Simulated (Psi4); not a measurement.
# MgF2 (SMILES [F][Mg][F]): MP2.5/def2-SVP (density fitting, density fitting for correlation)

What is the energy change on altering one bond length of MgF2 at MP2.5/def2-SVP (density fitting, density fitting for correlation)? 

The results are computed with Psi4 1.11.

2 further runs of the same task are left out: 2 that didn't finish.

## 1. Starting point

The species is MgF2 (3 atoms), meant as a singlet with charge 0. As SMILES, `[F][Mg][F]`. The shape is that of a PBE0-D4/def2-TZVP optimisation.

Bond lengths: F1–Mg2 1.746 Å, Mg2–F3 1.746 Å. Angles: F1–Mg2–F3 180.0°.

## 2. Energy and gradient at MP2.5/def2-SVP (density fitting, density fitting for correlation)

The input, f2mg.xyz:

```xyz
3
F2Mg
F     -1.414800     0.734800    -0.700800
Mg    -0.003600    -0.021600    -0.004400
F      1.407500    -0.778000     0.691900
```

The input, calc.py:

```python
import psi4

psi4.set_memory(1600000000)
psi4.set_num_threads(1)
psi4.set_output_file('f2mg.out', False)

with open('f2mg.xyz') as f:
    atoms = ''.join(f.readlines()[2:])
m = psi4.geometry('0 1\n' + atoms + 'symmetry c1')

psi4.set_options({
    'basis': 'def2-SVP',
    'scf_type': 'df',
    'freeze_core': True,
    'mp_type': 'df',
})

result, w = psi4.gradient("mp2.5", return_wfn=True)
print('gradient / Eh bohr^-1')
print(result.np.round(6))
print(f'energy = {w.energy():.10f} Eh')
```

Launch:

```console
python calc.py
```

f2mg.out, cut to the lines that bear on the results:

```text
[...]
  Running in c1 symmetry.
[...]
  Nuclear repulsion =   77.741575511207913
[...]
  Multiplicity = 1
[...]
  Nalpha       = 15
  Nbeta        = 15
[...]
    Number of basis functions: 46
[...]
   @DF-RHF iter   1:  -398.24594347542586   -1.20154e+00   1.32126e-02 DIIS/ADIIS
[...]
   @DF-RHF iter  12:  -398.38386524317411   -4.54747e-13   3.63532e-11 DIIS
[...]
    Orbital Energies [Eh]
    ---------------------
    Doubly Occupied:
       1A    -49.083557     2A    -26.200996     3A    -26.200946
       4A     -3.827586     5A     -2.351539     6A     -2.351348
       7A     -2.351348     8A     -1.449277     9A     -1.443334
      10A     -0.603783    11A     -0.586023    12A     -0.569547
      13A     -0.569547    14A     -0.567264    15A     -0.567264
[...]
  @DF-RHF Final Energy:  -398.38386524317411
   => Energetics <=
    Nuclear Repulsion Energy =             77.7415755112079125
    One-Electron Energy =                -714.8041596640628086
    Two-Electron Energy =                 238.6787189096808106
    Total Energy =                       -398.3838652431741139
[...]
 Multipole Moments:
 ------------------------------------------------------------------------------------
     Multipole            Electronic (a.u.)      Nuclear  (a.u.)        Total (a.u.)
 ------------------------------------------------------------------------------------
 L = 1.  Multiply by 2.5417464519 to convert [e a0] to [Debye]
 Dipole X            :          0.0000531            0.0000175            0.0000705
 Dipole Y            :          0.0000635            0.0000209            0.0000844
 Dipole Z            :          0.0001088            0.0000446            0.0001534
 Magnitude           :                                                    0.0001888
[...]
	Warning: cc_lambda option is changed to TRUE
	For this residual convergence, default PCG convergence is:     1.00e-07
[...]
	DF-MP2 Total Energy (a.u.)         :  -398.79477879515423
[...]
	DF-MP3 Total Energy (a.u.)         :  -398.78677383376760
[...]
```

The script printed:

```text
gradient / Eh bohr^-1
[[-0.000e+00 -0.000e+00  7.376e-03]
 [ 1.000e-06  1.000e-06  5.500e-05]
 [-0.000e+00 -0.000e+00 -7.432e-03]]
energy = -398.7907763145 Eh
```

Run time: 3 s. Hardware: 1 thread of Intel Xeon Platinum 8488C (Sapphire Rapids), shared host; peak memory 0.61 GiB.

## 3. The distorted shape at the same level

The input, input.json:

```json
{
  "schema_name": "qcschema_input",
  "schema_version": 1,
  "molecule": {
    "schema_name": "qcschema_molecule",
    "schema_version": 2,
    "symbols": ["F", "Mg", "F"],
    "geometry": [-4.54026922, 2.38910893, -2.24549352, -0.00680301, -0.04081808, -0.00831479, 2.65978952, -1.47020692, 1.30750151],
    "molecular_charge": 0,
    "molecular_multiplicity": 1,
    "fix_symmetry": "c1"
  },
  "driver": "gradient",
  "model": {
    "method": "mp2.5",
    "basis": "def2-SVP"
  },
  "keywords": {
    "scf_type": "df",
    "freeze_core": true,
    "mp_type": "df"
  }
}
```

Launch:

```console
psi4 --qcschema input.json -n 1 --memory 1600MB
```

stdout, cut to the lines that bear on the results:

```text
[...]
  Running in c1 symmetry.
[...]
  Nuclear repulsion =   61.081484529070742
[...]
  Multiplicity = 1
[...]
  Nalpha       = 15
  Nbeta        = 15
[...]
    Number of basis functions: 46
[...]
   @DF-RHF iter   1:  -398.05181729021410   -1.18221e+00   1.41728e-02 ADIIS/DIIS
[...]
   @DF-RHF iter  14:  -398.22473623691246   -5.68434e-13   2.02330e-11 DIIS
[...]
    Orbital Energies [Eh]
    ---------------------
    Doubly Occupied:
       1A    -49.208117     2A    -26.241280     3A    -26.068264
       4A     -3.937190     5A     -2.461302     6A     -2.461302
       7A     -2.458645     8A     -1.485679     9A     -1.281637
      10A     -0.633011    11A     -0.606677    12A     -0.606677
      13A     -0.423386    14A     -0.423386    15A     -0.397071
[...]
  @DF-RHF Final Energy:  -398.22473623691246
   => Energetics <=
    Nuclear Repulsion Energy =             61.0814845290707424
    One-Electron Energy =                -681.2251949391602466
    Two-Electron Energy =                 221.9189741731770766
    Total Energy =                       -398.2247362369124630
[...]
 Multipole Moments:
 ------------------------------------------------------------------------------------
     Multipole            Electronic (a.u.)      Nuclear  (a.u.)        Total (a.u.)
 ------------------------------------------------------------------------------------
 L = 1.  Multiply by 2.5417464519 to convert [e a0] to [Debye]
 Dipole X            :          0.0000525            0.0000175            0.0000700
 Dipole Y            :          0.0000628            0.0000210            0.0000838
 Dipole Z            :          1.4804062            0.4514929            1.9318991
 Magnitude           :                                                    1.9318991
[...]
	Warning: cc_lambda option is changed to TRUE
	For this residual convergence, default PCG convergence is:     1.00e-07
[...]
	DF-MP2 Total Energy (a.u.)         :  -398.64532559998872
[...]
	DF-MP3 Total Energy (a.u.)         :  -398.63220091746996
[...]
```

The result, in JSON:

```text
{
 "driver": "gradient",
 "model": {
  "method": "mp2.5",
  "basis": "def2-SVP"
 },
 "success": true,
 "return_result": [-1.3110116041811863e-07, -1.5690062637729524e-07, -0.06170832451289687, 3.1799205207845615e-07, 3.80566815754563e-07, 0.06303273299768275, -1.8689089165645472e-07, -2.236661893872255e-07, -0.0013244084844750148],
 "properties": {
  "calcinfo_nbasis": 46,
  "calcinfo_nmo": 46,
  "calcinfo_nalpha": 15,
  "calcinfo_nbeta": 15,
  "calcinfo_natom": 3,
  "nuclear_repulsion_energy": 61.081484529070735,
  "return_energy": -398.63876325872934,
  "return_gradient": [-1.3110116041811863e-07, -1.5690062637729524e-07, -0.06170832451289687, 3.1799205207845615e-07, 3.80566815754563e-07, 0.06303273299768275, -1.8689089165645472e-07, -2.236661893872255e-07, -0.0013244084844750148],
  "scf_one_electron_energy": -681.2251949391602,
  "scf_two_electron_energy": 221.91897417317708,
  "scf_dipole_moment": [7.001820620345619e-05, 8.379645276221034e-05, 1.9318990745939206],
  "scf_total_energy": -398.22473623691246,
  "scf_iterations": 14,
  "mp2_singles_energy": 0.0,
  "mp2_doubles_energy": -0.42058936307626027,
  "mp2_correlation_energy": -0.42058936307626027,
  "mp2_total_energy": -398.6453255999887
 }
}
```

It took 2.9 s on 1 thread of Intel Xeon Platinum 8488C (Sapphire Rapids), shared host; peak memory 0.62 GiB.

## 4. Summary of results

Level: MP2.5/def2-SVP (density fitting, density fitting for correlation), 7 core orbitals frozen.

| quantity | value |
| --- | --- |
| first shape: total energy | -398.79078 Eh |
| first shape: HOMO energy (Hartree–Fock orbitals) | -15.44 eV |
| first shape: LUMO energy (Hartree–Fock orbitals) | 0.34 eV |
| first shape: HOMO–LUMO gap (Hartree–Fock orbitals) | 15.78 eV |
| first shape: correlation energy (7 core orbitals frozen) | -406.9 mEh |
| first shape: largest force on an atom | 0.382 eV/Å |
| distorted shape: total energy | -398.63876 Eh |
| distorted shape: HOMO energy (Hartree–Fock orbitals) | -10.80 eV |
| distorted shape: LUMO energy (Hartree–Fock orbitals) | -1.45 eV |
| distorted shape: HOMO–LUMO gap (Hartree–Fock orbitals) | 9.35 eV |
| distorted shape: correlation energy (7 core orbitals frozen) | -414.0 mEh |
| distorted shape: largest force on an atom | 3.241 eV/Å |
| energy change with the F1–Mg2 bond stretched from 1.746 to 2.968 Å | 4.136 eV |

In words: With the F1–Mg2 bond stretched from 1.746 to 2.968 Å the energy rises by 4.14 eV (95 kcal/mol). The first shape isn't relaxed at this level, so the change isn't measured from a minimum. The largest force (first shape) is 0.38 eV/Å: the shape isn't a stationary point for this species at this level.
